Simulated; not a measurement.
Mulliken charges of CH$_{6}$N$_{2}$O, SMILES `NC(N)O` from ωB97M-V/def2-TZVPP (PBE0-D4/def2-TZVP geometry).

| atom | x (Å) | y (Å) | z (Å) | charge (e) |
| --- | --- | --- | --- | --- |
| N1 | -1.218 | 0.344 | -0.192 | -0.268 |
| C2 | 0.124 | -0.149 | -0.173 | 0.146 |
| N3 | 0.402 | -0.579 | 1.164 | -0.281 |
| O4 | 1.137 | 0.803 | -0.459 | -0.295 |
| H5 | -1.501 | 0.629 | -1.120 | 0.090 |
| H6 | -1.293 | 1.135 | 0.439 | 0.123 |
| H7 | 0.182 | -0.948 | -0.934 | 0.102 |
| H8 | 1.345 | -0.934 | 1.238 | 0.111 |
| H9 | -0.258 | -1.287 | 1.449 | 0.117 |
| H10 | 1.162 | 0.934 | -1.410 | 0.156 |

Q: By hand: the dipole of these point charges (1 e Å = 4.8032 D).

A: Σ q r = (-0.079, -0.197, -0.221) e Å, of length 0.306 e Å = 1.47 D.

Q: How does the dipole of the full density compare? (Estimate.)

A: the program gave: (-0.043, -0.162, -0.409) e Å, 2.12 D; the point charges give 0.69 times that, at 22° from its direction.

Point charges leave out the atoms' own dipoles, such as those of lone pairs, and Mulliken's split depends on the basis, so the two needn't agree.

Wall times of runs on this molecule (10 atoms): PBE0-D4/def2-TZVPP single point, 2.1 s; B97M-V/def2-TZVPP single point, 5.5 s; wB97M-V/def2-TZVPP single point, 6.5 s; PBE0-D4/def2-TZVP relaxation, 18 s; PBE0-D4/def2-TZVP vibrational analysis, 78 s. They ran on 2 threads of AMD EPYC 9B14. The hosts were shared with other jobs. The program was a development build.
